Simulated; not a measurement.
Job for the program: U-CCSD(T)/cc-pV(D+d)Z on CH6Si (SMILES C[SiH3]), a point of a bond scan (R = 5.066 Å). Files ending in .json are basis or fitting sets from the Basis Set Exchange.

Input:
```yaml
crystal:
  periodic: [false, false, false]
  atoms:
    - {symbol: C, position_ang: [-1.23648686, -0.11630014, 0.01880170]}
    - {symbol: Si, position_ang: [3.80623802, 0.35800300, -0.05787668]}
    - {symbol: H, position_ang: [-1.68363263, 0.59555750, 0.71505463]}
    - {symbol: H, position_ang: [-1.52801724, -1.12125862, 0.32947400]}
    - {symbol: H, position_ang: [-1.65959714, 0.06752666, -0.97045772]}
    - {symbol: H, position_ang: [4.19589901, 1.72542002, -0.48069925]}
    - {symbol: H, position_ang: [4.40774527, -0.61175937, -1.00560760]}
    - {symbol: H, position_ang: [4.37502467, 0.10707289, 1.28895656]}
basis:
  gaussian:
    orbitals: cc-pV_D+d_Z.json
correlation: {method: ccsd_t, electrons: outside_noble_gas}
scf: {omitted_lower_state_checks: [cluster_reference]}
magnetization: {spin_polarized: true, initial_magnetization: 0}
```

The head of its log:

```
WARN dft: RAYON_NUM_THREADS=2 ignored (pool sized by the plan → 2); use --threads N
Functional definition: HF
these checks for a lower state are left out or cut short: cluster_reference
integrals: 0.06 GiB planned
646 factors; integrals over basis functions are off by at most 1.1e-3 eV
mean field: 0.16 GiB planned
mean field evaluation 1: about -8973.7040 eV, gradient 2.5e1 eV
mean field evaluation 2: about -8973.7453 eV, gradient 2.5e1 eV
mean field evaluation 4: about -8980.1756 eV, gradient 3.0e0 eV
mean field evaluation 8: about -8980.3588 eV, gradient 6.2e-2 eV
mean field evaluation 16: about -8983.8057 eV, gradient 5.4e0 eV
mean field evaluation 32: about -8984.6878 eV, gradient 7.6e-2 eV
mean field evaluation 64: about -8983.3192 eV, gradient 1.2e1 eV
mean field evaluation 96: about -8975.1307 eV, gradient 4.0e0 eV
mean field -8984.68794682 eV, -330.1811920055 hartree, gradient 1.7e-6 eV, S^2 1.009889; 7 other end points of the search recorded, 0 dependent functions left out
6 core orbitals not correlated
reference -8984.68794682 eV, -330.1811920055 hartree; 7, 7 occupied and 54, 54 virtual orbitals, 646 factors
```

**Question.** Give the final energy of this run.

**Answer.** -330.4570 hartree (reference determinant -330.1812, T1 diagnostic 0.010). Its determinant has ⟨S²⟩ = 1.01, a mixture of spin states.
